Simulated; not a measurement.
A nudged elastic band was laid between two geometries of BH4NO + H2 (9 atoms, charge 0, multiplicity 1).

Method: RKS PBE-D4/def2-SVP.

| Quantity | Value |
| --- | --- |
| movable images | 7 |
| climbing image | yes |
| spring | 5.0 eV/Å² |
| optimiser | quadratic models (default) |
| start path | through a guess of the saddle point |
| force threshold | 0.05 eV/Å |
| iteration limit | 60 |
| end points | relaxed |

First end point:

```xyz
9
Properties=species:S:1:pos:R:3
B 0.183 -0.699 0.246
N 0.060 -0.167 1.547
H -0.838 -0.024 2.003
H 0.869 0.053 2.131
O 1.444 -0.903 -0.270
H 1.404 -1.258 -1.173
H -0.829 -0.963 -0.389
H -0.547 3.158 1.167
H -0.375 2.407 1.169
```

Last end point:

```xyz
9
Properties=species:S:1:pos:R:3
B 0.161 0.385 0.006
N -0.122 0.343 1.688
H -0.377 -0.597 2.026
H 0.746 0.617 2.172
O 1.316 -0.437 -0.217
H 1.054 -1.292 -0.592
H -0.919 -0.008 -0.463
H 0.379 1.593 -0.153
H -0.866 1.000 1.964
```

Which bonds break or form, and what moves?

Bonds broken: H8–H9. Bonds formed: B1–H8, N2–H9. BH4NO + H2 becomes BH6NO.

What energy profile does the band end with?

The run converged. The highest image is number 4 of 0 to 8, 1.70 eV above the first end and 1.23 eV above the last; the last end lies 0.47 eV above the first. Neighbouring images differ by up to 1.3 eV, so the band resolves the path poorly. A vibrational analysis at the climbing image gives one clearly imaginary mode, 1258i cm⁻¹: a first-order saddle point. The orbitals stay closed-shell, which can raise the energy where a bond breaks towards radicals; this wasn't checked here.

| image | path coordinate (Å) | energy (eV) | H8–H9 (Å) | B1–H8 (Å) | N2–H9 (Å) |
| --- | --- | --- | --- | --- | --- |
| 0 | 0.00 | 0.00 | 0.77 | 4.03 | 2.64 |
| 1 | 0.86 | 0.01 | 0.77 | 3.63 | 2.65 |
| 2 | 1.72 | 0.05 | 0.77 | 3.10 | 2.58 |
| 3 | 2.58 | 0.38 | 0.78 | 2.27 | 2.09 |
| 4 | 3.44 | 1.70 | 1.05 | 1.47 | 1.33 |
| 5 | 4.04 | 0.88 | 1.72 | 1.28 | 1.04 |
| 6 | 4.64 | 0.55 | 2.29 | 1.25 | 1.03 |
| 7 | 5.24 | 0.49 | 2.39 | 1.24 | 1.03 |
| 8 | 5.84 | 0.47 | 2.53 | 1.24 | 1.03 |

What is the geometry of the highest image?


```xyz
9
Properties=species:S:1:pos:R:3
B 0.040 0.035 0.281
N -0.075 0.296 1.831
H -0.800 -0.198 2.358
H 0.829 0.277 2.317
O 1.284 -0.493 -0.090
H 1.288 -0.763 -1.023
H -1.011 -0.352 -0.221
H -0.023 1.467 -0.030
H -0.159 1.335 1.007
```

Time of the run: 2.8 min on 2 threads of Arm Neoverse V1 (shared host), peak memory 0.14 GiB.
